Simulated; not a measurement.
Born–Oppenheimer molecular dynamics of C₄H₆O₂ (12 atoms, charge 0, multiplicity 1). It starts at the highest image of a converged band. Of that band: Neighbouring images differ by up to 1.7 eV, so the band resolves the path poorly. A vibrational analysis at the climbing image gives one clearly imaginary mode, 1985i cm⁻¹: a first-order saddle point.

Method: RKS PBE0-D4/def2-SVP.

```yaml
ensemble: NVE (velocity Verlet)
time_step: 0.5 fs
steps_asked: 200
starting_velocities_drawn_for: 100 K
seed: 5610
```

Frames 0.5 fs apart, positions in Å, forces in eV/Å.

Velocities at 65.0 fs (Å/ps):

```
C -2.64 3.69 -0.53
C -7.73 -2.99 -1.72
C -29.04 -10.10 2.89
O 5.81 8.88 -3.97
C 10.67 4.85 9.04
O 1.93 -4.24 -2.66
H -5.07 6.48 -6.44
H -10.98 16.72 -21.11
H -0.40 -3.64 0.85
H 198.55 -25.66 -8.36
H 7.10 12.15 12.02
H 30.51 -25.53 12.88
```

```xyz
12
Properties=species:S:1:pos:R:3:forces:R:3 time_fs=65.0 energy_less_start_eV=-3.053 T=2456
C 0.053 -0.913 1.188 0.02 0.48 -0.31
C -0.111 0.113 0.093 -2.08 0.99 -1.16
C 1.089 0.896 -0.396 -1.51 -2.33 1.70
O 2.185 0.488 -0.488 2.72 -1.58 -0.45
C -1.272 0.179 -0.881 0.41 0.08 -0.80
O -1.254 1.096 0.135 1.09 -0.86 1.17
H 0.817 -1.644 0.895 0.15 0.02 -0.17
H -0.875 -1.468 1.353 -0.17 0.09 0.18
H 0.409 -0.432 2.120 -0.23 -0.11 -0.15
H 0.909 1.904 -0.462 -1.13 3.63 -0.81
H -1.109 0.606 -1.888 0.40 0.03 0.02
H -2.136 -0.501 -0.989 0.33 -0.43 0.77
12
Properties=species:S:1:pos:R:3:forces:R:3 time_fs=65.5 energy_less_start_eV=-2.936 T=2369
C 0.052 -0.912 1.188 0.02 0.46 -0.36
C -0.115 0.112 0.092 -1.84 1.16 -1.04
C 1.075 0.891 -0.394 0.18 -3.02 1.54
O 2.188 0.493 -0.490 1.74 -1.83 -0.29
C -1.267 0.181 -0.877 0.15 -0.15 -1.12
O -1.253 1.094 0.133 0.95 -0.67 1.40
H 0.815 -1.640 0.891 0.16 -0.01 -0.17
H -0.881 -1.460 1.343 -0.17 0.04 0.22
H 0.409 -0.434 2.120 -0.24 -0.09 -0.14
H 1.007 1.895 -0.467 -1.66 4.48 -0.77
H -1.105 0.612 -1.882 0.38 -0.02 -0.01
H -2.120 -0.515 -0.982 0.34 -0.35 0.74
12
Properties=species:S:1:pos:R:3:forces:R:3 time_fs=66.0 energy_less_start_eV=-2.800 T=2263
C 0.051 -0.910 1.188 -0.01 0.42 -0.43
C -0.119 0.111 0.091 -1.60 1.28 -0.86
C 1.060 0.885 -0.392 1.64 -2.47 1.25
O 2.192 0.497 -0.492 0.88 -2.17 -0.14
C -1.261 0.184 -0.873 -0.12 -0.39 -1.46
O -1.252 1.092 0.132 0.81 -0.48 1.63
H 0.813 -1.637 0.887 0.15 -0.03 -0.16
H -0.887 -1.451 1.333 -0.16 0.00 0.27
H 0.408 -0.437 2.120 -0.24 -0.05 -0.12
H 1.101 1.898 -0.474 -2.04 4.22 -0.65
H -1.100 0.618 -1.876 0.36 -0.07 -0.03
H -2.104 -0.529 -0.972 0.35 -0.27 0.70
12
Properties=species:S:1:pos:R:3:forces:R:3 time_fs=66.5 energy_less_start_eV=-2.637 T=2134
C 0.049 -0.907 1.187 -0.06 0.35 -0.50
C -0.124 0.110 0.089 -1.36 1.32 -0.62
C 1.046 0.878 -0.390 3.12 -0.93 0.84
O 2.195 0.501 -0.494 0.11 -2.51 0.02
C -1.256 0.186 -0.869 -0.40 -0.63 -1.79
O -1.251 1.089 0.131 0.67 -0.28 1.86
H 0.811 -1.634 0.883 0.13 -0.04 -0.15
H -0.893 -1.443 1.323 -0.14 -0.04 0.30
H 0.406 -0.439 2.119 -0.24 -0.01 -0.08
H 1.190 1.910 -0.483 -2.52 3.07 -0.45
H -1.094 0.624 -1.870 0.33 -0.11 -0.06
H -2.087 -0.544 -0.962 0.35 -0.17 0.64
12
Properties=species:S:1:pos:R:3:forces:R:3 time_fs=67.0 energy_less_start_eV=-2.402 T=1951
C 0.048 -0.905 1.187 -0.13 0.26 -0.59
C -0.129 0.109 0.088 -1.11 1.31 -0.32
C 1.032 0.872 -0.388 4.67 0.89 0.37
O 2.199 0.504 -0.496 -0.57 -2.80 0.16
C -1.251 0.188 -0.865 -0.67 -0.87 -2.12
O -1.249 1.087 0.131 0.53 -0.09 2.07
H 0.810 -1.631 0.879 0.11 -0.05 -0.13
H -0.900 -1.434 1.315 -0.09 -0.07 0.34
H 0.404 -0.441 2.119 -0.22 0.04 -0.04
H 1.273 1.930 -0.492 -3.13 1.62 -0.21
H -1.087 0.629 -1.864 0.29 -0.16 -0.09
H -2.068 -0.559 -0.949 0.34 -0.08 0.57
12
Properties=species:S:1:pos:R:3:forces:R:3 time_fs=67.5 energy_less_start_eV=-2.080 T=1704
C 0.047 -0.903 1.186 -0.22 0.15 -0.68
C -0.134 0.109 0.086 -0.84 1.25 0.01
C 1.019 0.866 -0.385 6.15 2.46 -0.10
O 2.202 0.507 -0.498 -1.19 -3.00 0.30
C -1.246 0.190 -0.862 -0.94 -1.10 -2.43
O -1.248 1.085 0.131 0.38 0.11 2.27
H 0.809 -1.628 0.874 0.07 -0.04 -0.11
H -0.907 -1.426 1.308 -0.04 -0.10 0.37
H 0.401 -0.444 2.118 -0.20 0.09 0.01
H 1.349 1.953 -0.502 -3.74 0.38 0.01
H -1.080 0.635 -1.859 0.25 -0.20 -0.12
H -2.050 -0.574 -0.936 0.32 0.01 0.49
12
Properties=species:S:1:pos:R:3:forces:R:3 time_fs=68.0 energy_less_start_eV=-1.700 T=1413
C 0.045 -0.901 1.185 -0.31 0.03 -0.77
C -0.140 0.108 0.085 -0.54 1.17 0.36
C 1.008 0.860 -0.383 7.43 3.59 -0.51
O 2.205 0.509 -0.500 -1.75 -3.11 0.42
C -1.240 0.192 -0.860 -1.20 -1.31 -2.72
O -1.246 1.082 0.131 0.23 0.30 2.44
H 0.808 -1.625 0.869 0.03 -0.03 -0.09
H -0.914 -1.418 1.301 0.03 -0.12 0.39
H 0.398 -0.446 2.118 -0.18 0.14 0.06
H 1.415 1.978 -0.512 -4.22 -0.51 0.18
H -1.072 0.639 -1.854 0.20 -0.24 -0.16
H -2.030 -0.590 -0.921 0.29 0.09 0.40
12
Properties=species:S:1:pos:R:3:forces:R:3 time_fs=68.5 energy_less_start_eV=-1.309 T=1113
C 0.044 -0.899 1.184 -0.41 -0.09 -0.85
C -0.145 0.109 0.083 -0.20 1.09 0.71
C 0.998 0.854 -0.381 8.44 4.32 -0.86
O 2.208 0.511 -0.502 -2.25 -3.13 0.53
C -1.236 0.194 -0.857 -1.44 -1.50 -2.97
O -1.245 1.080 0.131 0.09 0.48 2.58
H 0.807 -1.622 0.863 -0.02 -0.02 -0.06
H -0.921 -1.410 1.295 0.10 -0.14 0.41
H 0.394 -0.447 2.117 -0.16 0.18 0.10
H 1.472 2.001 -0.522 -4.54 -1.09 0.31
H -1.064 0.644 -1.849 0.15 -0.28 -0.20
H -2.010 -0.605 -0.905 0.23 0.17 0.29
12
Properties=species:S:1:pos:R:3:forces:R:3 time_fs=69.0 energy_less_start_eV=-0.950 T=836
C 0.042 -0.896 1.183 -0.50 -0.20 -0.91
C -0.151 0.109 0.082 0.17 1.03 1.04
C 0.990 0.850 -0.378 9.20 4.75 -1.13
O 2.211 0.513 -0.504 -2.67 -3.10 0.62
C -1.231 0.195 -0.856 -1.65 -1.66 -3.18
O -1.243 1.078 0.132 -0.06 0.64 2.68
H 0.806 -1.619 0.858 -0.07 0.00 -0.02
H -0.928 -1.403 1.290 0.17 -0.16 0.43
H 0.390 -0.448 2.117 -0.13 0.21 0.12
H 1.518 2.022 -0.531 -4.72 -1.43 0.40
H -1.055 0.647 -1.844 0.10 -0.31 -0.24
H -1.989 -0.620 -0.888 0.17 0.23 0.19
12
Properties=species:S:1:pos:R:3:forces:R:3 time_fs=69.5 energy_less_start_eV=-0.651 T=606
C 0.041 -0.894 1.182 -0.58 -0.30 -0.95
C -0.156 0.109 0.081 0.57 0.98 1.33
C 0.983 0.847 -0.377 9.73 4.98 -1.33
O 2.213 0.514 -0.505 -3.01 -3.04 0.69
C -1.227 0.196 -0.855 -1.84 -1.78 -3.33
O -1.242 1.075 0.134 -0.20 0.77 2.75
H 0.805 -1.617 0.852 -0.11 0.01 0.01
H -0.935 -1.396 1.286 0.23 -0.18 0.44
H 0.386 -0.449 2.117 -0.11 0.24 0.13
H 1.552 2.039 -0.539 -4.80 -1.63 0.46
H -1.046 0.650 -1.840 0.05 -0.33 -0.28
H -1.967 -0.634 -0.871 0.08 0.28 0.07
12
Properties=species:S:1:pos:R:3:forces:R:3 time_fs=70.0 energy_less_start_eV=-0.431 T=436
C 0.039 -0.892 1.180 -0.64 -0.38 -0.96
C -0.162 0.110 0.080 0.98 0.98 1.58
C 0.979 0.844 -0.375 10.07 5.08 -1.47
O 2.215 0.514 -0.507 -3.28 -2.98 0.75
C -1.223 0.196 -0.855 -1.99 -1.88 -3.43
O -1.240 1.073 0.135 -0.34 0.88 2.78
H 0.804 -1.614 0.847 -0.14 0.02 0.04
H -0.941 -1.389 1.283 0.28 -0.20 0.44
H 0.381 -0.449 2.117 -0.10 0.25 0.13
H 1.575 2.052 -0.546 -4.83 -1.74 0.50
H -1.037 0.652 -1.837 -0.01 -0.36 -0.32
H -1.946 -0.647 -0.854 -0.01 0.31 -0.05
12
Properties=species:S:1:pos:R:3:forces:R:3 time_fs=70.5 energy_less_start_eV=-0.299 T=334
C 0.037 -0.890 1.179 -0.68 -0.44 -0.93
C -0.167 0.111 0.080 1.41 1.01 1.77
C 0.976 0.843 -0.374 10.25 5.10 -1.56
O 2.216 0.515 -0.509 -3.48 -2.93 0.80
C -1.220 0.197 -0.855 -2.10 -1.93 -3.46
O -1.238 1.071 0.138 -0.47 0.96 2.76
H 0.802 -1.611 0.841 -0.17 0.03 0.07
H -0.946 -1.383 1.282 0.32 -0.22 0.44
H 0.377 -0.449 2.118 -0.08 0.25 0.10
H 1.586 2.061 -0.551 -4.82 -1.80 0.53
H -1.028 0.653 -1.835 -0.06 -0.37 -0.36
H -1.924 -0.660 -0.837 -0.12 0.34 -0.17
```

Of the whole run (100 fs, mean temperature of the second half 1295 K): The conserved energy stayed within 1.3 meV per atom of its start (net change 0.037 meV per atom), so the integration is sound. The system heated up, since it started high on the potential surface and ran downhill. A run of 0.1 ps of so small a system gives no equilibrium averages. The orbitals stay closed-shell, which can raise the energy where a bond breaks towards radicals; this wasn't checked here.

Run time: 9.5 min on 2 threads of Arm Neoverse V2, on a shared host, peak memory 0.27 GiB.
